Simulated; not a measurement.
**Molecular dynamics of CH₃F₃O**

The input (input.yaml):

```yaml
crystal:
  periodic: [false, false, false]
  atoms:
    - { symbol: O, position_ang: [0.148161, -0.275908, -1.916241] }
    - { symbol: H, position_ang: [0.270368, 0.681257, -1.768424] }
    - { symbol: H, position_ang: [-0.795735, -0.39043, -1.695791] }
    - { symbol: F, position_ang: [-1.200814, -0.300406, 0.840065] }
    - { symbol: C, position_ang: [0.116626, -0.045865, 1.047658] }
    - { symbol: F, position_ang: [0.341128, 1.255999, 0.733271] }
    - { symbol: F, position_ang: [0.385277, -0.222019, 2.355924] }
    - { symbol: H, position_ang: [0.734989, -0.702727, 0.403538] }
basis:
  gaussian: { orbitals: def2-SVP }
hamiltonian:
  xc: revpbe
  dispersion: d4
md:
  timestep: 1.0
  n_steps: 100
  ensemble: nvt_langevin
  temperature: 400.0
  initial_velocities: maxwell_boltzmann
  seed: 506928
  friction: 0.001
scf:
  lower_state_search: "off"
```

Command:

```bash
$ dft run input.yaml --threads 1 --pin off --max-ram 2048MiB --backend cpu --events-out ev --progress --plain --runs-dir out
```

It starts from a relaxed structure.

Output, in part (step lines, the closing report, with atoms numbered from 0):

```
md step     0: t =     0.00 fs  T =   350.0 K  F+E_penalty+E_count = -11271.51854133 eV  E_kin = 0.361928 eV  (15 SCF iters)
[... lines left out ...]
Total energy: -11271.38053099 eV, -414.2155944978 hartree
Atom 0 at    -0.130721     0.244316    -2.018048 Å, force     0.094514    -0.235867    -0.923951 eV/Å
Atom 1 at    -1.027868     0.132294    -1.683273 Å, force    -0.579796     0.038206     0.603219 eV/Å
Atom 2 at    -0.301990    -0.031018    -2.951537 Å, force     0.471278     0.175203     0.389802 eV/Å
Atom 3 at    -1.137067    -0.445336     0.906680 Å, force    -0.817719    -0.319451    -0.369610 eV/Å
Atom 4 at     0.125327    -0.035150     1.060346 Å, force     0.549913     0.751446    -0.619706 eV/Å
Atom 5 at     0.104949     1.325844     1.140282 Å, force     0.122057    -0.237774    -0.126890 eV/Å
Atom 6 at     0.577288    -0.517148     2.207486 Å, force     0.453643    -0.391364     1.072880 eV/Å
Atom 7 at     0.777242    -0.381218     0.220606 Å, force    -0.293890     0.219601    -0.025744 eV/Å
Dipole moment:    -0.167475    -0.236665    -0.461006 e Å
```

The steps, from the saved trajectory:

```json
{"time (fs)": "0.0", "T (K)": "350", "potential energy less start (eV)": "0.000"}
{"time (fs)": "3.0", "T (K)": "272", "potential energy less start (eV)": "0.071"}
{"time (fs)": "6.0", "T (K)": "216", "potential energy less start (eV)": "0.136"}
{"time (fs)": "9.0", "T (K)": "238", "potential energy less start (eV)": "0.102"}
{"time (fs)": "12.0", "T (K)": "209", "potential energy less start (eV)": "0.120"}
{"time (fs)": "15.0", "T (K)": "161", "potential energy less start (eV)": "0.186"}
{"time (fs)": "18.0", "T (K)": "188", "potential energy less start (eV)": "0.157"}
{"time (fs)": "21.0", "T (K)": "218", "potential energy less start (eV)": "0.128"}
{"time (fs)": "24.0", "T (K)": "183", "potential energy less start (eV)": "0.176"}
{"time (fs)": "27.0", "T (K)": "222", "potential energy less start (eV)": "0.143"}
{"time (fs)": "30.0", "T (K)": "245", "potential energy less start (eV)": "0.121"}
{"time (fs)": "33.0", "T (K)": "216", "potential energy less start (eV)": "0.166"}
{"time (fs)": "36.0", "T (K)": "217", "potential energy less start (eV)": "0.170"}
{"time (fs)": "39.0", "T (K)": "238", "potential energy less start (eV)": "0.145"}
{"time (fs)": "42.0", "T (K)": "211", "potential energy less start (eV)": "0.172"}
{"time (fs)": "45.0", "T (K)": "190", "potential energy less start (eV)": "0.197"}
{"time (fs)": "48.0", "T (K)": "228", "potential energy less start (eV)": "0.158"}
{"time (fs)": "51.0", "T (K)": "216", "potential energy less start (eV)": "0.176"}
{"time (fs)": "54.0", "T (K)": "164", "potential energy less start (eV)": "0.235"}
{"time (fs)": "57.0", "T (K)": "217", "potential energy less start (eV)": "0.193"}
{"time (fs)": "60.0", "T (K)": "254", "potential energy less start (eV)": "0.150"}
{"time (fs)": "63.0", "T (K)": "244", "potential energy less start (eV)": "0.167"}
{"time (fs)": "66.0", "T (K)": "248", "potential energy less start (eV)": "0.170"}
{"time (fs)": "69.0", "T (K)": "293", "potential energy less start (eV)": "0.124"}
{"time (fs)": "72.0", "T (K)": "266", "potential energy less start (eV)": "0.166"}
{"time (fs)": "75.0", "T (K)": "235", "potential energy less start (eV)": "0.184"}
{"time (fs)": "78.0", "T (K)": "222", "potential energy less start (eV)": "0.197"}
{"time (fs)": "81.0", "T (K)": "151", "potential energy less start (eV)": "0.262"}
{"time (fs)": "84.0", "T (K)": "156", "potential energy less start (eV)": "0.271"}
{"time (fs)": "87.0", "T (K)": "223", "potential energy less start (eV)": "0.202"}
{"time (fs)": "90.0", "T (K)": "248", "potential energy less start (eV)": "0.187"}
{"time (fs)": "93.0", "T (K)": "266", "potential energy less start (eV)": "0.203"}
{"time (fs)": "96.0", "T (K)": "334", "potential energy less start (eV)": "0.148"}
{"time (fs)": "99.0", "T (K)": "342", "potential energy less start (eV)": "0.143"}
```

The run went to its last step. The mean temperature of the second half is 40 % below the set value. A run of 0.1 ps of so small a system gives no equilibrium averages.

The same pairs are bonded in the first frame and the last. Pairs count as bonded within 1.25 times the sum of covalent radii (0.12 Å more for H–H).

Last frame:

```xyz
8
Properties=species:S:1:pos:R:3
O -0.131 0.244 -2.018
H -1.028 0.132 -1.683
H -0.302 -0.031 -2.951
F -1.137 -0.445 0.907
C 0.125 -0.035 1.060
F 0.105 1.326 1.140
F 0.577 -0.517 2.208
H 0.777 -0.381 0.221
```

Time of the run: 66 s on 1 CPU thread of a shared host.
